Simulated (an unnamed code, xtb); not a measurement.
One start relaxed at several levels (xtb for GFN2-xTB, else the unnamed code in def2-TZVP; correlated levels with the program's default frozen cores; the unnamed code runs unrestricted): CH3O (intended: SMILES [CH2]O), flat 2D drawing taken as the geometry.

```xyz
5

C      0.0897    -0.3460     0.2885
O     -0.6209     0.6415    -0.3311
H     -0.3695    -0.9355     1.0543
H      1.1093    -0.5310     0.0073
H     -0.2086     1.1710    -1.0190
```
Charge 0, spin multiplicity 2.

The start has about Cs symmetry, which a relaxation tends to keep; saddle points are then followed down their imaginary modes, and whether a run stops on one can hang on numerical noise. Bonds are judged by distance (1.2 times the sum of covalent radii, 1.32 for bridging hydrogen, 1.5 where pieces are held stiffly; atoms across a flat four-ring of two O, N, S or halogen bridges, and doubly bridged s-block atoms, are not joined).

The multiplicity alone is fixed; the levels may sit in different spatial states.

```
level            first stationary point  lowering from it (kcal/mol)  final structure  point group  C–O bonds (Å)   C–H bonds (Å)  O–H bonds (Å)  lowest mode (cm⁻¹)  rough cost (core-s, shared machine)
--------  -----------------------------  ---------------------------  ---------------  -----------  -------------  --------------  -------------  ------------------  -----------------------------------
GFN2-xTB  first-order saddle, 307i cm⁻¹                          0.1       same bonds           C1          1.365  1.071 to 1.074          0.963                 388                                    -
HF        first-order saddle, 590i cm⁻¹                          0.9       same bonds           C1          1.353  1.072 to 1.076          0.941                 404                                   30
r2SCAN    first-order saddle, 353i cm⁻¹                          0.2       same bonds           C1          1.367  1.080 to 1.084          0.963                 408                                  100
MP2       first-order saddle, 474i cm⁻¹                          0.5       same bonds           C1          1.365  1.077 to 1.081          0.964                 441                                  100
CCSD(T)   first-order saddle, 455i cm⁻¹                          0.4       same bonds           C1          1.370  1.081 to 1.085          0.965                 435                                 2000
```

GFN2-xTB: This xTB method has no spin polarisation; the multiplicity only sets the occupations.
HF, r2SCAN: At the end point <S²> = 0.76.
MP2, CCSD(T): At the end point <S²> of the reference = 0.76.
